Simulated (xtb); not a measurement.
# doublet C2H3OP−: levels of theory compared

Wanted: a comparison of 3 runs (GFN2-xTB, GFN0-xTB, GFN1-xTB) of doublet C2H3OP−. 

Program for the calculation: xtb 6.7.1.

6 further runs of the same task are left out: 6 set aside as unsound or not needed.

## 1. The structure to begin with

C2H3OP−: 7 atoms, total charge -1, spin state doublet. SMILES of the parent species: `O=[PH]1C=C1`. The coordinates come from a GFN2-xTB relaxation. That shape belongs to the parent species and isn't relaxed for this state.

Bond lengths: O1–P2 1.461 Å, P2–C3 1.790 Å, P2–C4 1.791 Å, C3–C4 1.342 Å, P2–H5 1.382 Å, C3–H6 1.071 Å, C4–H7 1.071 Å. Some angles: O1–P2–C3 126.4°, O1–P2–C4 126.4°, C3–P2–C4 44.0°, P2–C3–C4 68.0°, P2–C4–C3 68.0°, O1–P2–H5 117.1°, C3–P2–H5 111.4°, C4–P2–H5 111.3°, P2–C3–H6 153.3°, C4–C3–H6 138.3°.

## 2. Energy and forces at GFN2-xTB (run 1)

Input file .CHRG:

```
-1
```

Input file .UHF:

```
1
```

Input file geom.xyz:

```xyz
7

O     -1.16170     0.32245    -1.82284
P     -0.72973    -0.23573    -0.54391
C      0.17330     0.62572     0.73963
C      0.94401    -0.26222     0.09184
H     -1.48019    -1.27214    -0.02290
H      0.28224     1.38324     1.48884
H      1.97206    -0.56133     0.06935
```

The run is started by

```bash
xtb geom.xyz --gfn 2 --grad | tee run.log
```

Output:

```text
* xtb version 6.7.1
[...]
          :  # basis functions                  25          :
[...]
          :  # electrons                        23          :
[...]
          :  Hamiltonian                  GFN2-xTB          :
[...]
          :  net charge                         -1          :
          :  unpaired electrons                  1          :
[...]
   *** convergence criteria satisfied after 12 iterations ***
[...]
         ::                     SUMMARY                     ::
         :::::::::::::::::::::::::::::::::::::::::::::::::::::
         :: total energy             -12.448547862250 Eh    ::
         :: gradient norm              0.135428934883 Eh/a0 ::
         :: HOMO-LUMO gap              0.939710306852 eV    ::
         ::.................................................::
         :: SCC energy               -12.602335900740 Eh    ::
         :: -> isotropic ES            0.103734250938 Eh    ::
         :: -> anisotropic ES          0.010861479297 Eh    ::
         :: -> anisotropic XC          0.003547595005 Eh    ::
         :: -> dispersion             -0.004428551395 Eh    ::
         :: repulsion energy           0.153788038490 Eh    ::
         :: add. restraining           0.000000000000 Eh    ::
         :: total charge              -1.000000000000 e     ::
         :::::::::::::::::::::::::::::::::::::::::::::::::::::
[...]
        12        1.0000           -0.0184794              -0.5029 (HOMO)
        13                          0.0160543               0.4369 (LUMO)
[...]
     #   Z          covCN         q      C6AA      α(0)
     1   8 O        0.808    -0.263    19.148     5.866
     2  15 P        3.640    -0.545   187.024    24.566
     3   6 C        2.834    -0.066    29.640     8.922
     4   6 C        2.834    -0.066    29.646     8.923
     5   1 H        0.977     0.073     2.048     2.236
     6   1 H        0.926    -0.066     4.510     3.321
     7   1 H        0.926    -0.066     4.509     3.321
[...]
molecular dipole:
                 x           y           z       tot (Debye)
 q only:        0.703      -0.241       1.164
   full:        0.842      -0.332       1.453       4.350
molecular quadrupole (traceless):
[...]
          | TOTAL ENERGY              -12.448547862250 Eh   |
          | GRADIENT NORM               0.135428934883 Eh/α |
          | HOMO-LUMO GAP               0.939710306852 eV   |
           -------------------------------------------------
[...]
```

Standard error:

```text
normal termination of xtb
```

Wall time 0.043 s (1 thread of Intel Xeon Platinum 8259CL at 2.50GHz (Skylake/Cascade Lake), shared host).

## 3. Energy and gradient at GFN0-xTB (run 2)

Input file mol.xyz:

```xyz
7
start
O     -1.161700     0.322450    -1.822840
P     -0.729730    -0.235730    -0.543910
C      0.173300     0.625720     0.739630
C      0.944010    -0.262220     0.091840
H     -1.480190    -1.272140    -0.022900
H      0.282240     1.383240     1.488840
H      1.972060    -0.561330     0.069350
```

The run is started by

```bash
xtb mol.xyz --grad --gfn 0 --chrg -1 -u 1 | tee out.txt
```

Output:

```text
* xtb version 6.7.1
[...]
          :  # basis functions                  28          :
[...]
          :  # electrons                        23          :
[...]
 Zeroth order Hamiltonian       ...        0 min,  0.000 sec ( 12.450%)
[...]
         ::                     SUMMARY                     ::
         :::::::::::::::::::::::::::::::::::::::::::::::::::::
         :: total energy             -12.882745277435 Eh    ::
         :: gradient norm              0.196160248262 Eh/a0 ::
         :: HOMO-LUMO gap              1.670114387397 eV    ::
         ::.................................................::
         :: H0 energy                -11.829305457803 Eh    ::
         :: repulsion energy           0.161549034218 Eh    ::
         :: electrostat energy        -1.212985744174 Eh    ::
         :: -> Gsolv                   0.000000000000 Eh    ::
         ::    -> Gsasa                0.000000000000 Eh    ::
         ::    -> Gshift               0.000000000000 Eh    ::
         :: dispersion energy         -0.002003109677 Eh    ::
         :: short-range corr.         -0.000000000000 Eh    ::
         :: add. restraining           0.000000000000 Eh    ::
         :: total charge              -1.000000000000 e     ::
         :::::::::::::::::::::::::::::::::::::::::::::::::::::
[...]
        12        1.0000           -0.2708791              -7.3710 (HOMO)
        13                         -0.2095035              -5.7009 (LUMO)
[...]
     #   Z          covCN         q      C6AA      α(0)
     1   8 O        0.808    -0.747    29.956     7.343
     2  15 P        3.640     0.396   147.136    21.735
     3   6 C        2.834    -0.296    38.196    10.096
     4   6 C        2.834    -0.296    38.192    10.095
     5   1 H        0.977    -0.117     6.161     3.879
     6   1 H        0.926     0.030     2.586     2.515
     7   1 H        0.926     0.030     2.586     2.514
[...]
          | TOTAL ENERGY              -12.882745277435 Eh   |
          | GRADIENT NORM               0.196160248262 Eh/α |
          | HOMO-LUMO GAP               1.670114387397 eV   |
           -------------------------------------------------
[...]
```

Standard error:

```text
normal termination of xtb
```

It took 0.038 s on 1 thread of Intel Xeon Platinum 8259CL at 2.50GHz (Skylake/Cascade Lake), shared host.

## 4. Energy and gradient at GFN1-xTB (run 3)

.CHRG is that of step 2.

.UHF is that of step 2.

Input file in.coord:

```
$coord angs
    -1.1617000     0.3224500    -1.8228400  O
    -0.7297300    -0.2357300    -0.5439100  P
     0.1733000     0.6257200     0.7396300  C
     0.9440100    -0.2622200     0.0918400  C
    -1.4801900    -1.2721400    -0.0229000  H
     0.2822400     1.3832400     1.4888400  H
     1.9720600    -0.5613300     0.0693500  H
$end
```

The run is started by

```bash
xtb in.coord --grad --gfn1 --parallel 1 | tee out.txt
```

Output:

```text
* xtb version 6.7.1
[...]
[WARNING] Please study the warnings concerning your input carefully
-1- prog_main_parseArguments: The use of '--gfn1' is discouraged, please use '--gfn 1' next time
########################################################################
[...]
          :  # basis functions                  28          :
[...]
          :  # electrons                        23          :
[...]
          :  Hamiltonian                  GFN1-xTB          :
[...]
          :  net charge                         -1          :
          :  unpaired electrons                  1          :
[...]
   *** convergence criteria satisfied after 11 iterations ***
[...]
         ::                     SUMMARY                     ::
         :::::::::::::::::::::::::::::::::::::::::::::::::::::
         :: total energy             -13.278866187381 Eh    ::
         :: gradient norm              0.220935646033 Eh/a0 ::
         :: HOMO-LUMO gap              1.867791961166 eV    ::
         ::.................................................::
         :: SCC energy               -13.431151978078 Eh    ::
         :: -> electrostatic           0.160391563648 Eh    ::
         :: repulsion energy           0.154392551900 Eh    ::
         :: dispersion energy         -0.002106761203 Eh    ::
         :: halogen bond corr.         0.000000000000 Eh    ::
         :: add. restraining           0.000000000000 Eh    ::
         :: total charge              -1.000000000000 e     ::
         :::::::::::::::::::::::::::::::::::::::::::::::::::::
[...]
        12        1.0000           -0.0015287              -0.0416 (HOMO)
        13                          0.0671114               1.8262 (LUMO)
[...]
     #   Z sym  total        # sym  WBO       # sym  WBO       # sym  WBO
 ---------------------------------------------------------------------------
     1   8 O    2.127 --     2 P    1.920
     2  15 P    5.071 --     1 O    1.920     3 C    1.135     4 C    1.135
                             5 H    0.846
     3   6 C    3.639 --     4 C    1.400     2 P    1.135     6 H    0.975
     4   6 C    3.638 --     3 C    1.400     2 P    1.135     7 H    0.975
     5   1 H    1.002 --     2 P    0.846
     6   1 H    1.005 --     3 C    0.975
     7   1 H    1.005 --     4 C    0.975
 ---------------------------------------------------------------------------
[...]
          | TOTAL ENERGY              -13.278866187381 Eh   |
          | GRADIENT NORM               0.220935646033 Eh/α |
          | HOMO-LUMO GAP               1.867791961166 eV   |
           -------------------------------------------------
[...]
```

Standard error:

```text
normal termination of xtb
```

Wall time 0.038 s (1 thread of Intel Xeon Platinum 8259CL at 2.50GHz (Skylake/Cascade Lake), shared host).

## 5. All runs side by side

```tsv
run	level	energy (Eh)	HOMO energy (eV)	LUMO energy (eV)	dispersion energy (kJ/mol)	wall time
1	GFN2-xTB	-12.448548	-0.50	0.44	-11.63	0.043 s
2	GFN0-xTB	-12.882745	-7.37	-5.70	-5.26	0.038 s
3	GFN1-xTB	-13.278866	-0.04	1.83	-5.53	0.038 s
```

## 6. What came out

| quantity | value |
| --- | --- |
| run 3: total energy | -13.27887 Eh |
| run 3: HOMO energy (partly filled) | -0.04 eV |
| run 3: LUMO energy | 1.83 eV |
| run 3: dispersion energy | -5.53 kJ/mol |
| run 3: largest force on an atom | 6.968 eV/Å |

**Reading.** Force-field and semi-empirical energies have zeros of their own, so their totals don't compare. All runs together took 0.12 s, the longest 0.043 s.
